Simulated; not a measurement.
# Molecular dynamics of BH3O

Input file:

```yaml
crystal:
  periodic: [false, false, false]
  atoms:
    - { symbol: B, position_ang: [-0.042118, -0.068818, -0.076796] }
    - { symbol: H, position_ang: [0.124543, -0.169476, 1.082283] }
    - { symbol: O, position_ang: [0.928521, -0.351991, -0.967494] }
    - { symbol: H, position_ang: [1.766629, -0.647373, -0.482448] }
    - { symbol: H, position_ang: [-1.066075, 0.285758, -0.525445] }
basis:
  gaussian: { orbitals: STO-3G }
hamiltonian:
  xc: pbe0
md:
  timestep: 2.5
  n_steps: 40
  ensemble: nvt_langevin
  temperature: 700.0
  initial_velocities: maxwell_boltzmann
  seed: 59088
  friction: 0.05
```

Launched with:

```bash
$ dft run input.yaml --threads 1 --pin off --max-ram 2048MiB --backend cpu --events-out ev --progress --plain --runs-dir out
```

It starts from a relaxed structure.

Output, in part (step lines, the closing report, with atoms numbered from 0):

```
md step     0: t =     0.00 fs  T =   560.0 K  F+E_penalty+E_count = -2732.86996919 eV  E_kin = 0.361928 eV  (18 SCF iters)
md step     1: t =     2.50 fs  T =   456.9 K  F+E_penalty+E_count = -2732.65024218 eV  E_kin = 0.295295 eV  (23 SCF iters)
md step     2: t =     5.00 fs  T =   374.4 K  F+E_penalty+E_count = -2732.63304132 eV  E_kin = 0.241994 eV  (24 SCF iters)
md step     3: t =     7.50 fs  T =   496.7 K  F+E_penalty+E_count = -2732.47176022 eV  E_kin = 0.321035 eV  (23 SCF iters)
md step     4: t =    10.00 fs  T =   672.8 K  F+E_penalty+E_count = -2732.63997470 eV  E_kin = 0.434837 eV  (23 SCF iters)
md step     5: t =    12.50 fs  T =   465.2 K  F+E_penalty+E_count = -2732.48039205 eV  E_kin = 0.300627 eV  (24 SCF iters)
md step     6: t =    15.00 fs  T =   562.0 K  F+E_penalty+E_count = -2732.60442655 eV  E_kin = 0.363211 eV  (23 SCF iters)
md step     7: t =    17.50 fs  T =   521.9 K  F+E_penalty+E_count = -2732.41225040 eV  E_kin = 0.337273 eV  (22 SCF iters)
md step     8: t =    20.00 fs  T =   431.4 K  F+E_penalty+E_count = -2732.52807483 eV  E_kin = 0.278828 eV  (23 SCF iters)
md step     9: t =    22.50 fs  T =   329.5 K  F+E_penalty+E_count = -2732.45071770 eV  E_kin = 0.212974 eV  (22 SCF iters)
md step    10: t =    25.00 fs  T =   447.5 K  F+E_penalty+E_count = -2732.46211022 eV  E_kin = 0.289190 eV  (23 SCF iters)
md step    11: t =    27.50 fs  T =   912.3 K  F+E_penalty+E_count = -2732.65043493 eV  E_kin = 0.589618 eV  (23 SCF iters)
md step    12: t =    30.00 fs  T =   816.3 K  F+E_penalty+E_count = -2732.44756142 eV  E_kin = 0.527550 eV  (23 SCF iters)
md step    13: t =    32.50 fs  T =   675.3 K  F+E_penalty+E_count = -2732.41663917 eV  E_kin = 0.436432 eV  (23 SCF iters)
md step    14: t =    35.00 fs  T =   682.7 K  F+E_penalty+E_count = -2732.59283389 eV  E_kin = 0.441213 eV  (23 SCF iters)
md step    15: t =    37.50 fs  T =   683.3 K  F+E_penalty+E_count = -2732.56449098 eV  E_kin = 0.441605 eV  (19 SCF iters)
md step    16: t =    40.00 fs  T =   512.0 K  F+E_penalty+E_count = -2732.39853668 eV  E_kin = 0.330886 eV  (23 SCF iters)
md step    17: t =    42.50 fs  T =   483.4 K  F+E_penalty+E_count = -2732.57559253 eV  E_kin = 0.312395 eV  (22 SCF iters)
md step    18: t =    45.00 fs  T =   942.3 K  F+E_penalty+E_count = -2732.41246711 eV  E_kin = 0.609010 eV  (22 SCF iters)
md step    19: t =    47.50 fs  T =   815.3 K  F+E_penalty+E_count = -2731.79432503 eV  E_kin = 0.526905 eV  (40 SCF iters)
md step    20: t =    50.00 fs  T =   823.2 K  F+E_penalty+E_count = -2731.88946128 eV  E_kin = 0.532063 eV  (23 SCF iters)
md step    21: t =    52.50 fs  T =   767.5 K  F+E_penalty+E_count = -2731.35715727 eV  E_kin = 0.496007 eV  (28 SCF iters)
md step    22: t =    55.00 fs  T =  2035.7 K  F+E_penalty+E_count = -2729.72688190 eV  E_kin = 1.315678 eV  (30 SCF iters)
md step    23: t =    57.50 fs  T =   714.0 K  F+E_penalty+E_count = -2728.94394257 eV  E_kin = 0.461461 eV  (26 SCF iters)
md step    24: t =    60.00 fs  T =  3049.3 K  F+E_penalty+E_count = -2730.33500779 eV  E_kin = 1.970753 eV  (25 SCF iters)
md step    25: t =    62.50 fs  T =  3625.5 K  F+E_penalty+E_count = -2729.32922943 eV  E_kin = 2.343160 eV  (27 SCF iters)
md step    26: t =    65.00 fs  T = 17388.5 K  F+E_penalty+E_count = -2726.44845980 eV  E_kin = 11.238210 eV  (36 SCF iters)
md step    27: t =    67.50 fs  T = 11372.1 K  F+E_penalty+E_count = -2724.80557316 eV  E_kin = 7.349793 eV  (29 SCF iters)
md step    28: t =    70.00 fs  T =  6917.5 K  F+E_penalty+E_count = -2724.27658144 eV  E_kin = 4.470787 eV  (28 SCF iters)
md step    29: t =    72.50 fs  T =  5061.0 K  F+E_penalty+E_count = -2724.35430333 eV  E_kin = 3.270927 eV  (30 SCF iters)
md step    30: t =    75.00 fs  T =  3869.0 K  F+E_penalty+E_count = -2724.17857095 eV  E_kin = 2.500525 eV  (63 SCF iters)
md step    31: t =    77.50 fs  T =  2778.4 K  F+E_penalty+E_count = -2724.22343101 eV  E_kin = 1.795661 eV  (76 SCF iters)
md step    32: t =    80.00 fs  T =  1849.0 K  F+E_penalty+E_count = -2724.13400373 eV  E_kin = 1.195019 eV  (58 SCF iters)
md step    33: t =    82.50 fs  T =  1799.6 K  F+E_penalty+E_count = -2724.26243020 eV  E_kin = 1.163105 eV  (58 SCF iters)
md step    34: t =    85.00 fs  T =  1970.7 K  F+E_penalty+E_count = -2724.20460239 eV  E_kin = 1.273674 eV  (57 SCF iters)
md step    35: t =    87.50 fs  T =  1833.4 K  F+E_penalty+E_count = -2724.18225532 eV  E_kin = 1.184916 eV  (42 SCF iters)
md step    36: t =    90.00 fs  T =  2004.8 K  F+E_penalty+E_count = -2724.44539172 eV  E_kin = 1.295699 eV  (28 SCF iters)
md step    37: t =    92.50 fs  T =  1347.6 K  F+E_penalty+E_count = -2724.25030001 eV  E_kin = 0.870936 eV  (28 SCF iters)
md step    38: t =    95.00 fs  T =   766.6 K  F+E_penalty+E_count = -2724.24022420 eV  E_kin = 0.495423 eV  (29 SCF iters)
md step    39: t =    97.50 fs  T =   547.1 K  F+E_penalty+E_count = -2724.12942245 eV  E_kin = 0.353574 eV  (29 SCF iters)
md step    40: t =   100.00 fs  T =   538.5 K  F+E_penalty+E_count = -2724.31999159 eV  E_kin = 0.348030 eV  (49 SCF iters)
Total energy: -2724.32000570 eV, -100.1169135989 hartree
Atom 0 at    -0.288466    -0.080809    -0.220250 Å, force     2.660981    -0.586078    -0.921952 eV/Å
Atom 1 at     0.269903     0.364077     0.784356 Å, force    -0.758972    -0.140173    -0.538365 eV/Å
Atom 2 at     0.620978    -0.346421    -1.172634 Å, force    -2.367758     0.520490     1.710224 eV/Å
Atom 3 at     7.372106    -3.541303     1.823352 Å, force    -0.023160     0.011137    -0.008898 eV/Å
Atom 4 at    -1.460902    -0.324558    -0.171238 Å, force     0.488909     0.194623    -0.241008 eV/Å
Dipole moment:     0.252597    -0.126008     0.172301 e Å
```

The run went to its last step. The temperature shot up to 17000 K, far beyond the bath's, so the integration failed: the time step of 2.5 fs is too long for the fastest motions that this run met, and the later frames carry no physical meaning.

Parted: O3–H4 1.01 → 8.05 Å. It ends as BH2O + H. Pairs count as bonded within 1.25 times the sum of covalent radii (0.12 Å more for H–H).

Last frame:

```xyz
5
Properties=species:S:1:pos:R:3
B -0.288 -0.081 -0.220
H 0.270 0.364 0.784
O 0.621 -0.346 -1.173
H 7.372 -3.541 1.823
H -1.461 -0.325 -0.171
```

The run took 14 s on 1 thread of Arm Neoverse V2, on a shared host, peak memory 0.065 GiB.
